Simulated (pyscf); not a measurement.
One addition across a multiple bond or ene-type step on the singlet surface with elements of a group swapped. CCSD(T)/def2-TZVPP + ΔMP2(QZVPP), eV, from the separated reactants. Single points on ωB97X-D3(BJ)/def2-SVP structures (PySCF, gas phase). Correlated levels are frozen-core, on RHF or UHF. ΔMP2 is the change of the MP2 total energy from the triple- to the quadruple-zeta basis.

| step | barrier | reaction energy | imaginary mode (i cm⁻¹) |
|---|---|---|---|
| H₂S + H₂C=CH₂ -> H₃C–CH₂–SH | … | … | 1331 |
| H₂Se + H₂C=CH₂ → H₃C–CH₂–SeH | 1.81 | -1.07 | 1212 |

**Question.** Some entries are withheld; supply them.

**Answer.** 
- H₂S + H₂C=CH₂ -> H₃C–CH₂–SH, barrier: 2.12
- H₂S + H₂C=CH₂ -> H₃C–CH₂–SH, reaction energy: -0.99

Row 1: On the product side the descent stops at the product eclipsed about its C–C bond, which is the top of the methyl rotation and not a stable conformer, 0.15 eV over the lowest minimum found and 3.24 eV under the saddle at ωB97X-D3(BJ)/def2-TZVP. Row 2: On the product side the descent again stops at the eclipsed product, 0.15 eV over the lowest minimum found and 3.02 eV under the saddle at ωB97X-D3(BJ)/def2-TZVP. Each row is the saddle that its search found. The CCSD(T) − MP2 part came from the unnamed code, without density fitting, on the same reference. The frozen core leaves the outer d or s,p core shells of the metals and heavy elements correlated in the MP2 and CC values, and def2-TZVPP describes them poorly, which can shift differences by a few kcal/mol. Elements up to Kr have no core potential and no relativistic terms here.
